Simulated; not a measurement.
# C₅H₁₀O: geometry at several levels

Wanted for C₅H₁₀O: geometry at several levels.

Method: the levels named in each step.

## 1. The system as given

Bond lengths (14 of 15 bonds, heavy atoms first): C1–C2 1.527 Å, C2–C3 1.526 Å, C2–C4 1.534 Å, C4–C5 1.498 Å, C5–O6 1.198 Å, C1–H7 1.088 Å, C1–H8 1.088 Å, C1–H9 1.088 Å, C2–H10 1.096 Å, C3–H11 1.088 Å, C3–H12 1.088 Å, C3–H13 1.088 Å, C4–H14 1.094 Å, C4–H15 1.091 Å. Angles (14 of 27 angles, heavy atoms first): C1–C2–C3 110.6°, C1–C2–C4 110.0°, C3–C2–C4 110.3°, C2–C4–C5 112.1°, C4–C5–O6 125.7°, C1–C2–H10 108.8°, C3–C2–H10 108.6°, C4–C2–H10 108.4°, C2–C1–H7 110.3°, C2–C1–H8 110.6°, C2–C1–H9 110.7°, C2–C3–H11 110.4°, C2–C3–H12 110.9°, C2–C3–H13 110.4°.

Structure file:

```xyz
16

C    -1.5031   -0.8165    0.4455
C    -0.8918    0.1777   -0.5386
C    -1.7952    1.3973   -0.7006
C     0.5000    0.6054   -0.0561
C     1.4713   -0.5353   -0.0531
O     2.2347   -0.8025    0.8311
H    -1.6524   -0.3443    1.4140
H    -2.4660   -1.1698    0.0838
H    -0.8492   -1.6749    0.5821
H    -0.7849   -0.3111   -1.5139
H    -2.7847    1.0945   -1.0353
H    -1.3845    2.0900   -1.4318
H    -1.8998    1.9202    0.2475
H     0.9021    1.3594   -0.7398
H     0.4459    1.0418    0.9429
H     1.4412   -1.1420   -0.9820
```

## 2. A rough first relaxation, PBE-D4/def2-SVP

File input.yaml:

```yaml
crystal:
  periodic: [false, false, false]
  atoms:
    - { symbol: C, position_ang: [-1.50314, -0.81645, 0.44546] }
    - { symbol: C, position_ang: [-0.89183, 0.1777, -0.53861] }
    - { symbol: C, position_ang: [-1.79521, 1.39729, -0.70065] }
    - { symbol: C, position_ang: [0.49999, 0.60539, -0.05608] }
    - { symbol: C, position_ang: [1.47134, -0.53531, -0.05308] }
    - { symbol: O, position_ang: [2.23472, -0.80246, 0.8311] }
    - { symbol: H, position_ang: [-1.65239, -0.34428, 1.41397] }
    - { symbol: H, position_ang: [-2.46598, -1.1698, 0.08379] }
    - { symbol: H, position_ang: [-0.84917, -1.67495, 0.58208] }
    - { symbol: H, position_ang: [-0.78492, -0.31113, -1.51388] }
    - { symbol: H, position_ang: [-2.78471, 1.09448, -1.03525] }
    - { symbol: H, position_ang: [-1.38452, 2.08997, -1.43183] }
    - { symbol: H, position_ang: [-1.89978, 1.92022, 0.2475] }
    - { symbol: H, position_ang: [0.90212, 1.35935, -0.73976] }
    - { symbol: H, position_ang: [0.44585, 1.04182, 0.94288] }
    - { symbol: H, position_ang: [1.44116, -1.14195, -0.982] }
basis:
  gaussian: { orbitals: def2-SVP }
hamiltonian:
  xc: pbe
  dispersion: d4
relax:
  f_tol: 0.03
  max_steps: 200
```

On the command line:

```console
$ dft run input.yaml --threads 4 --pin off --max-ram 10240MiB --backend cpu --events-out ev --progress --plain --runs-dir out
```

Output, shortened:

```text
Warning: RAYON_NUM_THREADS=4 ignored (pool sized by the plan → 4); use --threads N
[...]
Functional definition: PBE
[...]
1513 factors; their error is unknown
[...]
mean field -7379.99519219 eV, -271.2098209726 hartree, gradient 1.4e-5 eV, S^2 0.000000; 0 other end points of the search recorded, 0 dependent functions left out
[...]
reference -7379.99522488 eV, -271.2098221739 hartree; 24, 24 occupied and 110, 110 virtual orbitals, 1513 factors
relax step   1: F+E_penalty+E_count = -7380.30831897 eV  Δ(F+E_penalty+E_count) = +0.000e0 eV  max|allowed force component| = 1.116e0 eV/Å  Δτ_max = 0.0000 Å  (30 SCF iters, accepted)
[...]
Atom 8 at    -0.888285    -1.733928     0.572879 Å, force     0.005498    -0.001956     0.000451 eV/Å
Atom 9 at    -0.788136    -0.318997    -1.509427 Å, force     0.002932    -0.001267     0.003278 eV/Å
Atom 10 at    -2.809537     1.106131    -1.073330 Å, force    -0.001650    -0.001512     0.001739 eV/Å
Atom 11 at    -1.376893     2.116605    -1.446378 Å, force    -0.001297     0.000275     0.000783 eV/Å
Atom 12 at    -1.941634     1.950509     0.245426 Å, force     0.001547    -0.002423    -0.001414 eV/Å
Atom 13 at     0.905497     1.369183    -0.767721 Å, force     0.004656     0.001547     0.000531 eV/Å
Atom 14 at     0.493030     1.064812     0.952567 Å, force    -0.002122     0.001454    -0.000034 eV/Å
Atom 15 at     1.515352    -1.134424    -1.019506 Å, force    -0.005218     0.003668    -0.012498 eV/Å
Dipole moment:    -0.403421     0.196340    -0.322831 e Å
```


Relaxation path:

```csv
step,E - E(step 1) (eV),largest force component (eV/Å)
1,0.0000,1.1160
2,-0.1006,0.2223
3,-0.1035,0.3885
4,-0.1087,0.1521
5,-0.1092,0.0958
6,-0.1099,0.0125
```

Step 1 is the start.

Before: Bond lengths (14 of 15 bonds, heavy atoms first): C1–C2 1.527 Å, C2–C3 1.526 Å, C2–C4 1.534 Å, C4–C5 1.498 Å, C5–O6 1.198 Å, C1–H7 1.088 Å, C1–H8 1.088 Å, C1–H9 1.088 Å, C2–H10 1.096 Å, C3–H11 1.088 Å, C3–H12 1.088 Å, C3–H13 1.088 Å, C4–H14 1.094 Å, C4–H15 1.091 Å. Angles (14 of 27 angles, heavy atoms first): C1–C2–C3 110.6°, C1–C2–C4 110.0°, C3–C2–C4 110.3°, C2–C4–C5 112.1°, C4–C5–O6 125.7°, C1–C2–H10 108.8°, C3–C2–H10 108.6°, C4–C2–H10 108.4°, C2–C1–H7 110.3°, C2–C1–H8 110.6°, C2–C1–H9 110.7°, C2–C3–H11 110.4°, C2–C3–H12 110.9°, C2–C3–H13 110.4°.

After: Bond lengths (14 of 15 bonds, heavy atoms first): C1–C2 1.534 Å, C2–C3 1.533 Å, C2–C4 1.542 Å, C4–C5 1.512 Å, C5–O6 1.214 Å, C1–H7 1.111 Å, C1–H8 1.109 Å, C1–H9 1.109 Å, C2–H10 1.115 Å, C3–H11 1.109 Å, C3–H12 1.109 Å, C3–H13 1.111 Å, C4–H14 1.115 Å, C4–H15 1.110 Å. Angles (14 of 27 angles, heavy atoms first): C1–C2–C3 111.5°, C1–C2–C4 111.2°, C3–C2–C4 110.9°, C2–C4–C5 113.3°, C4–C5–O6 125.6°, C1–C2–H10 108.0°, C3–C2–H10 107.8°, C4–C2–H10 107.3°, C2–C1–H7 110.8°, C2–C1–H8 111.2°, C2–C1–H9 112.0°, C2–C3–H11 111.2°, C2–C3–H12 111.6°, C2–C3–H13 110.9°.

## 3. Relaxation, HF/STO-3G

File input.yaml:

```yaml
crystal:
  periodic: [false, false, false]
  atoms:
    - { symbol: C, position_ang: [-1.5202558, -0.8298336, 0.45451127] }
    - { symbol: C, position_ang: [-0.90037067, 0.18119591, -0.51882454] }
    - { symbol: C, position_ang: [-1.80420257, 1.40379961, -0.71161536] }
    - { symbol: C, position_ang: [0.50924743, 0.60551698, -0.05823035] }
    - { symbol: C, position_ang: [1.50499198, -0.5320125, -0.05432228] }
    - { symbol: O, position_ang: [2.25034014, -0.81641068, 0.86042963] }
    - { symbol: H, position_ang: [-1.6461508, -0.38072448, 1.46268947] }
    - { symbol: H, position_ang: [-2.51946414, -1.16153162, 0.1064929] }
    - { symbol: H, position_ang: [-0.88828461, -1.73392801, 0.5728786] }
    - { symbol: H, position_ang: [-0.7881365, -0.31899695, -1.50942729] }
    - { symbol: H, position_ang: [-2.80953681, 1.10613055, -1.07332983] }
    - { symbol: H, position_ang: [-1.37689284, 2.11660468, -1.4463784] }
    - { symbol: H, position_ang: [-1.94163358, 1.95050947, 0.24542624] }
    - { symbol: H, position_ang: [0.90549654, 1.36918268, -0.76772116] }
    - { symbol: H, position_ang: [0.4930299, 1.06481183, 0.95256721] }
    - { symbol: H, position_ang: [1.51535232, -1.13442388, -1.0195061] }
basis:
  gaussian: { orbitals: STO-3G }
hamiltonian:
  xc: hf
relax:
  f_tol: 0.004
  max_steps: 150
```

On the command line:

```console
$ dft run input.yaml --threads 4 --pin off --max-ram 10240MiB --backend cpu --events-out ev --progress --plain --runs-dir out
```

Output, shortened:

```text
Warning: RAYON_NUM_THREADS=4 ignored (pool sized by the plan → 4); use --threads N
[...]
Functional definition: HF
[...]
615 factors; integrals over basis functions are off by at most 1.3e-5 eV
[...]
mean field -7256.73654331 eV, -266.6801491740 hartree, gradient 4.8e-5 eV, S^2 0.000000; 0 other end points of the search recorded, 0 dependent functions left out
[...]
reference -7256.73654331 eV, -266.6801491740 hartree; 24, 24 occupied and 16, 16 virtual orbitals, 615 factors
[...]
Atom 11 at    -1.401962     2.097658    -1.434901 Å, force     0.000081    -0.000099    -0.000075 eV/Å
Atom 12 at    -1.932601     1.938930     0.236267 Å, force     0.000093    -0.000058    -0.000044 eV/Å
Atom 13 at     0.892824     1.371820    -0.777061 Å, force    -0.000572    -0.000149    -0.000230 eV/Å
Atom 14 at     0.479244     1.069408     0.907279 Å, force     0.000091    -0.000206     0.000393 eV/Å
Atom 15 at     1.609771    -1.084059    -1.026767 Å, force    -0.000510     0.000999     0.001185 eV/Å
Dipole moment:    -0.240810     0.135531    -0.272615 e Å
```

It took 6.2 s on 4 threads of Intel Xeon Platinum 8488C (Sapphire Rapids), shared host; peak memory 0.11 GiB.

The steps of the relaxation:

```
step  E - E(step 1) (eV)  largest force component (eV/Å)
   1              0.0000                          2.1022
   2             -0.1631                          0.3996
   3             -0.1213                          1.0427
   4             -0.1683                          0.1537
   5             -0.1689                          0.0899
   6             -0.1697                          0.0254
   7             -0.1698                          0.0437
   8             -0.1693                          0.0871
   9             -0.1700                          0.0115
  10             -0.1700                          0.0157
  11             -0.1696                          0.1222
  12             -0.1700                          0.0024
```

Step 1 is the start. Steps 3, 8, 11 were tried and not accepted.

Before: Bond lengths (14 of 15 bonds, heavy atoms first): C1–C2 1.534 Å, C2–C3 1.533 Å, C2–C4 1.542 Å, C4–C5 1.512 Å, C5–O6 1.214 Å, C1–H7 1.111 Å, C1–H8 1.109 Å, C1–H9 1.109 Å, C2–H10 1.115 Å, C3–H11 1.109 Å, C3–H12 1.109 Å, C3–H13 1.111 Å, C4–H14 1.115 Å, C4–H15 1.110 Å. Angles (14 of 27 angles, heavy atoms first): C1–C2–C3 111.5°, C1–C2–C4 111.2°, C3–C2–C4 110.9°, C2–C4–C5 113.3°, C4–C5–O6 125.6°, C1–C2–H10 108.0°, C3–C2–H10 107.8°, C4–C2–H10 107.3°, C2–C1–H7 110.8°, C2–C1–H8 111.2°, C2–C1–H9 112.0°, C2–C3–H11 111.2°, C2–C3–H12 111.6°, C2–C3–H13 110.9°.

After: Bond lengths (14 of 15 bonds, heavy atoms first): C1–C2 1.546 Å, C2–C3 1.545 Å, C2–C4 1.552 Å, C4–C5 1.541 Å, C5–O6 1.217 Å, C1–H7 1.086 Å, C1–H8 1.086 Å, C1–H9 1.086 Å, C2–H10 1.091 Å, C3–H11 1.086 Å, C3–H12 1.086 Å, C3–H13 1.086 Å, C4–H14 1.089 Å, C4–H15 1.088 Å. Angles (14 of 27 angles, heavy atoms first): C1–C2–C3 110.8°, C1–C2–C4 111.4°, C3–C2–C4 110.4°, C2–C4–C5 112.3°, C4–C5–O6 124.4°, C1–C2–H10 108.2°, C3–C2–H10 108.1°, C4–C2–H10 107.9°, C2–C1–H7 110.6°, C2–C1–H8 110.4°, C2–C1–H9 111.0°, C2–C3–H11 110.5°, C2–C3–H12 110.7°, C2–C3–H13 110.7°.

(Part 1 of 3 ends here.)
